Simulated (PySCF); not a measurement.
# PBE0/STO-6G run of SiHF (SMILES F[SiH])

Aim: the vertical ionisation energy of SiHF at PBE0/STO-6G, from 2 runs. The job is set up through a Python script.

The results are computed with PySCF 2.14.0.

9 further runs of the same task are left out: 9 set aside as unsound or not needed.

### 1 Starting point

SiHF: 3 atoms, total charge 0, spin state singlet. SMILES: `F[SiH]`. The coordinates come from a PBE0-D4/def2-TZVP relaxation.

Bond lengths: F1–Si2 1.612 Å, Si2–H3 1.541 Å. Angles: F1–Si2–H3 96.3°.

### 2 The energy at PBE0/STO-6G

calc.py reads:

```python
# F[SiH]
from pyscf import gto, dft

system = gto.Mole()
system.atom = '''
F     -2.060179     0.046109    -1.138182
Si     0.353001     1.189394     0.328434
H      1.686392    -1.357957     0.784803
'''
system.unit = 'bohr'
system.charge = 0
system.verbose = 3
system.basis = 'sto-6g'
system.max_memory = 1860
system.build()

ks = dft.RKS(system, xc='pbe0')
ks.grids.level = 5
ks.conv_tol = 1e-10
ks.kernel()
if not ks.converged:
    ks = ks.newton().run(ks.mo_coeff, ks.mo_occ)

e_tot = ks.e_tot
print('E(%s) = %.9f' % ('PBE0', e_tot))
```

On the command line:

```
$ OMP_NUM_THREADS=1 python calc.py
```

What it wrote:

```text
converged SCF energy = -388.095550439435
E(PBE0) = -388.095550439
```

Run time: 3.3 s. Hardware: 1 thread of Arm Neoverse N1, shared host; peak memory 0.17 GiB.

### 3 The doublet cation

job.py reads:

```python
from pyscf import gto, dft

mol = gto.M(
    atom='''
F   -1.090200   0.024400  -0.602300
Si   0.186800   0.629400   0.173800
H    0.892400  -0.718600   0.415300
''',
    charge=1,
    verbose=3,
    spin=1,
    basis='sto-6g',
    max_memory=1860,
)

mf = dft.UKS(mol)
mf.xc = 'pbe0'
mf.grids.level = 5
mf.conv_tol = 1e-10
mf.kernel()
if not mf.converged:
    mf = mf.newton().run(mf.mo_coeff, mf.mo_occ)

etot = mf.e_tot
print('E(%s) = %.9f' % ('PBE0', etot))
```

On the command line:

```
$ OMP_NUM_THREADS=1 python job.py
```

What it wrote:

```text
converged SCF energy = -387.849896282651  <S^2> = 0.75603031  2S+1 = 2.0060213
E(PBE0) = -387.849896283
```

It took 4.8 s on 1 thread of Arm Neoverse N1, shared host; peak memory 0.18 GiB.

### 4 What came out

Level: PBE0/STO-6G.

```
                                          quantity          value
                        singlet SiHF: total energy  -388.09555 Eh
                       singlet SiHF: dipole moment         0.25 D
                         singlet SiHF: HOMO energy       -3.12 eV
                         singlet SiHF: LUMO energy        2.07 eV
                       singlet SiHF: HOMO–LUMO gap        5.19 eV
                      doublet cation: total energy  -387.84990 Eh
doublet cation: HOMO energy (highest over α and β)      -14.10 eV
 doublet cation: LUMO energy (lowest over α and β)      -10.14 eV
                              doublet cation: ⟨S²⟩          0.756
vertical ionisation energy (to the doublet cation)       6.685 eV
```

**Reading.** The vertical ionisation energy comes to 6.68 eV (645 kJ/mol). −ε(HOMO) before ionisation, 3.12 eV, is 3.56 eV below this ionisation energy. In a minimal basis such a difference can be off by several eV, whatever the method. Mulliken charges (singlet SiHF) run from -0.23 on F1 to +0.44 on Si2.
